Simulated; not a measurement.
Ideal-gas functions of AlH3OS (`[OH][AlH][SH]`) at 298.15 K and 1 bar, from a frequency run at PBE0-D4/def2-TZVP.

Molar mass 78.07 g/mol, point group Cs (symmetry number 1), electronic degeneracy 1, moments of inertia 21.796, 143.197, 164.993 u Å². Harmonic wavenumbers (cm⁻¹, unscaled): 192, 229, 331, 474, 495, 540, 638, 698, 876, 1991, 2710, 3974.

Use S(trans) = R[1.5 ln M + 2.5 ln T − 1.1517]; rotational temperatures θ = 24.2544 K / I; S(rot) = R[ln(√π/σ · √(T³/θAθBθC)) + 1.5]; for each mode x = 1.438777 ν̃/T, S = R[x/(eˣ − 1) − ln(1 − e⁻ˣ)] and H = RT x/(eˣ − 1); 1 cm⁻¹ = 0.0119627 kJ/mol; R = 8.31446 J/(mol·K).

**Question.** By hand: the entropy, in J/(mol·K).

**Answer.** Translation 163.2. Rotation: θ = 1.1128, 0.1694, 0.147 K, giving 103.2. Vibration, mode by mode: 9.24, 7.89, 5.25, 3.04, 2.81, 2.37, 1.63, 1.29, 0.64, 0.01, 0.00, 0.00, in all 34.2. Electronic 0.0. Sum 300.6 J/(mol·K).

**Question.** By hand: H − E and G − E in kJ/mol, counted from the electronic energy.

**Answer.** Zero-point energy ½ × 13148 × 0.0119627 = 78.6; thermal vibration 6.4; translation, rotation and pV give 4 RT = 9.9. H − E = 94.9 kJ/mol, and G − E = 94.9 − 298.15 × 300.6/1000 = 5.3 kJ/mol.

Vibration gives 11 % of the entropy. The sum counts one conformer and one mirror image; others add a mixing term.

Wall-clock times of runs on this molecule (6 atoms): PBE0-D4/def2-TZVP relaxation, 15 s; PBE0-D4/def2-TZVP vibrational analysis, 43 s. They ran on 2 threads (processor not recorded). The program was a development build.
